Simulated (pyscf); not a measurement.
# Routes from HB=O + H₂C=CH₂

Candidate steps break at most two bonds and form at most two. Each was searched with GFN2-xTB (tblite) first. Optimised with ωB97X-D3(BJ)/def2-SVP in PySCF. Correlated levels are frozen-core, on RHF or UHF. ΔMP2 is the change of the MP2 total energy from the triple- to the quadruple-zeta basis. Energies: CCSD(T)/def2-TZVPP + ΔMP2(QZVPP), kcal/mol, from the separated reactants, singlet surface; ΔG‡ with ideal gas, 1 atm, RRHO with modes under 100 cm⁻¹ raised to 100, one conformer, R ln 2 for chiral ones without a mode under 150 cm⁻¹.

```
products                                                                   type   ΔE‡     ΔE  ΔG‡ 298 K  ΔG‡ 900 K  ν‡ (cm⁻¹)
-----------------------------  ------------------------------------------------  ----  -----  ---------  ---------  ---------
cyclic C₂H₅BO (SMILES B1CCO1)                                     cycloaddition  35.0   -2.1       45.4       65.8       582i
H₃C–CH₂–B=O                    addition across a multiple bond or ene-type step  49.6  -37.1       60.1       80.8       911i
```

Row 2: On the product side the descent ends with the methyl group eclipsed, which is the top of its rotation and no separate conformer, 2.5 kcal/mol over the staggered minimum and 83.6 kcal/mol under the saddle at ωB97X-D3(BJ). 

Plain bond fissions and candidates not yet searched are not listed, and one of them may be faster. Each barrier is that of the saddle found; lower ones may exist. The CCSD(T) − MP2 part came from the unnamed code, without density fitting, on the same reference.
